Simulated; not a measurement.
A nudged elastic band was laid between two geometries of C$_{3}$H$_{4}$O (8 atoms, charge 0, multiplicity 1).

Computed with RKS r2SCAN/def2-SVP.

* movable images: 7
* climbing image: yes
* spring: 5.0 eV/Å²
* optimiser: quadratic models (default)
* start path: through a guess of the saddle point
* force threshold: 0.03 eV/Å
* iteration limit: 60
* end points: relaxed

Initial state:

```xyz
8
Properties=species:S:1:pos:R:3
C 0.301 1.612 -1.327
C 0.486 0.545 -0.776
O 0.708 -0.597 -0.206
C -0.221 -0.965 0.826
H 0.153 2.550 -1.824
H -0.201 -0.221 1.638
H 0.107 -1.942 1.199
H -1.240 -1.038 0.413
```

Final state:

```xyz
8
Properties=species:S:1:pos:R:3
C 0.527 1.604 -1.267
C 0.023 0.561 -0.900
O -0.525 -0.556 -0.539
C -0.266 -0.963 0.814
H 0.962 2.523 -1.606
H -0.656 -0.213 1.519
H 0.816 -1.095 0.972
H -0.788 -1.918 0.951
```

(1) What changes between the two ends?

(2) What energy profile does the band end with?

(3) What is the geometry of the highest image?

(4) What are the harmonic wavenumbers there?

The band took 9 iterations and about 3 core-minutes.

Results:

(1) No bond is made or broken. The dihedral C2–O3–C4–H6 goes from -61 to 61°. The two ends are copies of one structure, up to a mirror image or an exchange of like atoms.

(2) The forces met the threshold. The highest image is number 4 of 0 to 8, 1.4 kcal/mol above the ends, which have the same energy within 2 meV. A vibrational analysis at the climbing image gives one clearly imaginary mode, 165i cm⁻¹: a first-order saddle point.

| image | path coordinate (Å) | energy (kcal/mol) | dihedral C2–O3–C4–H6 (°) |
| --- | --- | --- | --- |
| 0 | 0.00 | 0.0 | -61 |
| 1 | 0.32 | 0.2 | -47 |
| 2 | 0.65 | 0.7 | -32 |
| 3 | 0.97 | 1.2 | -16 |
| 4 | 1.29 | 1.4 | 0 |
| 5 | 1.62 | 1.1 | 17 |
| 6 | 1.94 | 0.6 | 33 |
| 7 | 2.27 | 0.2 | 47 |
| 8 | 2.59 | 0.0 | 61 |

(3) 
```xyz
8
Properties=species:S:1:pos:R:3
C 0.430 1.663 -1.261
C 0.317 0.512 -0.886
O 0.216 -0.725 -0.523
C -0.262 -0.987 0.809
H 0.528 2.673 -1.607
H -0.482 -0.047 1.333
H 0.516 -1.547 1.348
H -1.172 -1.599 0.731
```

(4) 165i, 220, 418, 527, 573, 647, 904, 1138, 1155, 1244, 1450, 1459, 1472, 2272, 3044, 3160, 3171, 3495 cm⁻¹.

The run took 3.3 min on 1 thread of Arm Neoverse V1 (shared host), peak memory 0.14 GiB.
